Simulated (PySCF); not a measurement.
Gas-phase reaction: 2 H₂BNH₂ + 2 H₂O → B₂H₆ + O₂ + 2 NH₃

Energies from PySCF (xtb for GFN2), thermal terms from the rigid-rotor harmonic-oscillator model, ideal gas at 1 bar. † marks an energy on the PBE0/def2-TZVP geometry and frequencies; other levels use their own. CCSD(T) freezes the core. 6-31G* has spherical d functions here. Open shells (unrestricted): O₂ (multiplicity 3); the rest are closed-shell singlets. GFN2 has no spin-polarisation term. B3LYP is the form with VWN-RPA correlation. H₂BNH₂: computed as isolated molecules; such fragments, hydroxides, amides, oligomers or adducts are transient or little studied in the gas. CCSD(T) isn't extrapolated to the basis-set limit; its ΔH°(298 K) is 565.3 kJ in def2-SVP and 584.5 kJ in def2-TZVPP. The harmonic model lacks anharmonicity and excited electronic states, which grow with temperature; levels with a mode under 35 cm⁻¹ are left out.

```
level                ΔE electronic, kJ  ΔH°(298 K), kJ  ΔS°(298 K), J/K  ΔG°(1400 K), kJ
-------------------  -----------------  --------------  ---------------  ---------------
B3LYP/6-31G*                       506             499              -13              522
B3LYP/def2-TZVP†                   571             561              -12              580
CCSD(T)/def2-SVP†                  575             565              -12              585
CCSD(T)/def2-TZVPP†                595             584              -12              604
GFN2-xTB                           808             797              -11              816
HF/6-31G*                          529             521              -13              547
HF/def2-TZVP†                      568             558              -12              577
PBE0/def2-TZVP                     549             538              -12              558
r2SCAN/def2-TZVP†                  537             527              -12              547
LDA/def2-TZVP†                     569             559              -12              578
ωB97M-V/def2-TZVP†                 582             572              -12              592
```
ΔH° is lowest at B3LYP/6-31G* and highest at GFN2-xTB. No reference value is set beside these.
